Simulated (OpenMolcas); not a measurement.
# NH3S (Thiohydroxylamine): a chain of runs

Aim: a single-point energy (singlet NH3S, HF/ANO-S-MB), then the vertical excitations (singlet NH3S, CASSCF(6,6)/ANO-S-VDZP), then the excited states (singlet NH3S, CASPT2(6,6)/ANO-S-VDZP), then the energy (triplet NH3S, CASPT2(6,6)/ANO-S-VDZP) of H3NS. 

The results are computed with OpenMolcas 26.06.

**1. The system as given**

NH3S: 5 atoms, total charge 0, spin state singlet. As SMILES, `NS`. The shape is that of a GFN2-xTB optimisation. This is one conformer, not always the lowest.

Bond lengths: N1–S2 1.719 Å, N1–H3 1.015 Å, N1–H4 1.015 Å, S2–H5 1.338 Å. Angles: N1–S2–H5 95.5°, S2–N1–H3 109.8°, S2–N1–H4 109.7°, H3–N1–H4 108.9°.

**2. A single-point energy at HF/ANO-S-MB (run 1)**

step1.inp reads:

```
* H3NS Hartree-Fock

&GATEWAY
  Coord
  5
  bohr
  N     -0.30757182    -0.95884704    -0.43784954
  S      0.31798421     1.80349792     1.15335655
  H      0.02842148    -2.45794787     0.70945988
  H     -2.14670998    -0.99157709    -0.98116470
  H      2.10787611     2.60487408    -0.44382108
  Basis
  ANO-S-MB
  Group
  NoSym

&SEWARD

&SCF
  PrOrbitals
  0
```

Run with:

```bash
$ export MOLCAS_MEM=1860
$ pymolcas step1.inp > step1.log
```

Log:

```text
--- Start Module: gateway ---
[...]
--- Stop Module: gateway /rc=_RC_ALL_IS_WELL_ ---
--- Start Module: seward ---
[...]
      Basis functions           17
--- Stop Module: seward /rc=_RC_ALL_IS_WELL_ ---
--- Start Module: scf ---
[...]
       Convergence after   9 Iterations
[...]
::    Total SCF energy                               -453.5165536495
[...]
      Total spin, S                                     0.0000000000
[...]
      Total electronic charge=   26.000000
      Total            charge=   -0.000000
[...]
      Dipole Moment (debye):
      Origin of the operator (angstrom)=    0.0632    0.4685    0.3242
                   X= -5.4416E-01               Y= -6.3627E-01               Z=  1.5231E-01           Total=  8.5096E-01
      Quadrupole Moment (debye*angstrom):
[...]
--- Stop Module: scf /rc=_RC_ALL_IS_WELL_ ---
[...]
```

Wall time 1.8 s (1 thread of Arm Neoverse V1, shared host); peak memory 0.37 GiB.

**3. The vertical excitations at CASSCF(6,6)/ANO-S-VDZP (RICD fitting, 3 states averaged) (run 2)**

step2.inp reads:

```
>>> EXPORT MOLCAS_PRINT=2

&GATEWAY
  Coord
  5
  bohr
  N     -0.30757182    -0.95884704    -0.43784954
  S      0.31798421     1.80349792     1.15335655
  H      0.02842148    -2.45794787     0.70945988
  H     -2.14670998    -0.99157709    -0.98116470
  H      2.10787611     2.60487408    -0.44382108
  Basis=ANO-S-MB
  Group=NoSym

&SEWARD

&RASSCF
  FileOrb=$CurrDir/step1.ScfOrb
  Spin=1
  Nactel=6 0 0
  Inactive=10
  Ras2=6
  CIRoot=3 3 1
  OrbListing=Nothing
>>> COPY $Project.RunFile RUNFIL1
>>> COPY $Project.RasOrb INPORB

&GATEWAY
  Coord
  5
  bohr
  N     -0.30757182    -0.95884704    -0.43784954
  S      0.31798421     1.80349792     1.15335655
  H      0.02842148    -2.45794787     0.70945988
  H     -2.14670998    -0.99157709    -0.98116470
  H      2.10787611     2.60487408    -0.44382108
  Basis=ANO-S-VDZP
  Group=NoSym
  RICD

&SEWARD
>>> COPY $Project.RunFile RUNFIL2

&EXPBAS

&RASSCF
  FileOrb=$Project.ExpOrb
  Spin=1
  Nactel=6 0 0
  Inactive=10
  Ras2=6
  CIRoot=3 3 1
  OrbListing=Nothing
  OrbAppear=Compact
```

Run with:

```bash
$ export MOLCAS_MEM=1860
$ pymolcas step2.inp > step2.log
```

Log:

```text
[...]
      Basis functions           17
[...]
      Number of active orbitals                  6
[...]
      Spin quantum number                      0.0
[...]
      Active orbitals                            6
[...]
      Number of CSFs                           175
[...]
      Number of root(s) required                 3
[...]
      Convergence after 13 iterations
[...]
      Natural orbitals and occupation numbers for root  1
      sym 1:   1.965974   1.996026   1.998120   0.035830   0.002635   0.001415
      Natural orbitals and occupation numbers for root  2
      sym 1:   1.991241   1.995493   0.999326   1.001724   0.009141   0.003075
      Natural orbitals and occupation numbers for root  3
      sym 1:   1.994522   0.911368   1.998870   1.089344   0.002278   0.003618
      ************************************************************************************************************************
      *                                                    Final results                                                     *
[...]
::    RASSCF root number  1 Total energy:   -453.53856854
::    RASSCF root number  2 Total energy:   -453.25896720
::    RASSCF root number  3 Total energy:   -453.23980548
[...]
      Basis functions           47
[...]
      Convergence after 22 iterations
[...]
      Natural orbitals and occupation numbers for root  1
      sym 1:   1.967143   1.979418   1.998891   0.000736   0.019999   0.033813
      Natural orbitals and occupation numbers for root  2
      sym 1:   1.975578   1.979116   0.999908   1.000941   0.021002   0.023454
[...]
::    RASSCF root number  1 Total energy:   -453.76133417
::    RASSCF root number  2 Total energy:   -453.55482005
::    RASSCF root number  3 Total energy:   -453.51318573
[...]
      Total electronic charge=   26.000000
      Total            charge=   -0.000000
[...]
```

Wall time 7.2 s (1 thread of Arm Neoverse V1, shared host); peak memory 0.37 GiB.

The roots found:

```csv
excited state,energy (eV)
1,5.620
2,6.752
```

Run 3 isn't shown in full; the table further down has it.

**4. The triplet: the energy at CASPT2(6,6)/ANO-S-VDZP (RICD fitting, ipea shift 0.25 Eh, pt2 variant SS) (run 4)**

step4.input reads:

```
&gateway
  coord
  5
  angstrom
  N       -0.162760      -0.507400      -0.231700
  S        0.168270       0.954370       0.610330
  H        0.015040      -1.300690       0.375430
  H       -1.135990      -0.524720      -0.519210
  H        1.115440       1.378440      -0.234860
  basis = ANO-S-VDZP
  group = NoSym
  ricd

&seward

&rasscf
  fileorb = $CurrDir/step2.RasOrb
  spin = 3
  nactel = 6 0 0
  inactive = 10
  ras2 = 6
  orblisting = Nothing
  orbappear = Compact

&caspt2
  imaginary = 0.2

&rassi
  nrofjobiphs = 1 all
  iphnames
  JOBMIX
  ejob
```

Run with:

```bash
$ export MOLCAS_MEM=1860
$ pymolcas step4.input > step4.log
```

Log:

```text
--- Start Module: gateway ---
[...]
      Basis functions           47
[...]
      Number of active orbitals                  6
[...]
      Spin quantum number                      1.0
[...]
      Active orbitals                            6
[...]
      Number of CSFs                           189
[...]
      Number of root(s) required                 1
[...]
      Convergence after 29 iterations
[...]
      printout of CI-coefficients larger than  0.05 for root  1
      energy=    -453.590337
      conf/sym  111111     Coeff  Weight
             1  22uu00   0.98827 0.97667
            74  20uu20  -0.05765 0.00332
      Natural orbitals and occupation numbers for root  1
      sym 1:   1.980916   1.978319   1.000000   1.000269   0.021027   0.019469
      ************************************************************************************************************************
      *                                                    Final results                                                     *
[...]
::    RASSCF root number  1 Total energy:   -453.59033747
[...]
      Dipole Moment (debye):
      Origin of the operator (angstrom)=    0.0632    0.4685    0.3242
                   X= -2.8191E-01               Y= -5.5355E-02               Z=  3.2294E-01           Total=  4.3223E-01
      Quadrupole Moment (debye*angstrom):
[...]
--- Start Module: caspt2 ---
[...]
      E2 (Variational):          -0.2628377682
      Total energy:            -453.8531752391
[...]
      Reference weight:           0.90837
[...]
::    CASPT2 Root  1     Total energy:   -453.85317524
[...]
::    RASSI State    1     Total energy:    -453.85317523907111
[...]
  SPIN-FREE ENERGIES:
  (Shifted by EMIN (a.u.) =       -453.8531752391)
 SF State       Relative EMIN(au)   Rel lowest level(eV)    D:o, cm**(-1)
     1             0.0000000000        0.0000000000              0.0000
[...]
```

It took 4.5 s on 1 thread of Arm Neoverse V1, shared host; peak memory 0.083 GiB.

**5. All runs side by side**

```csv
run,level,integral approximation,task,partner,energy (Eh),dipole moment (D) of the reference,wall time
1,HF/ANO-S-MB,none,energy,base,-453.516554,0.85,1.8 s
2,"CASSCF(6,6)/ANO-S-VDZP (RICD fitting, 3 states averaged)",RICD,excited,base,-453.761334,0.96,7.2 s
3,"CASPT2(6,6)/ANO-S-VDZP (RICD fitting, ipea shift 0.25 Eh, pt2 variant MS, 3 states averaged)",RICD,excited,base,-454.030447,0.96,4.2 s
4,"CASPT2(6,6)/ANO-S-VDZP (RICD fitting, ipea shift 0.25 Eh, pt2 variant SS)",RICD,energy,triplet,-453.853175,0.43,4.5 s
```

**6. Outcome**

```
                               quantity          value
                  triplet: total energy  -453.85318 Eh
triplet: dipole moment (CASSCF density)         0.43 D
```

In run 1 the basis is minimal, so the values are rough. All runs together took 18 s, the longest 7.2 s.
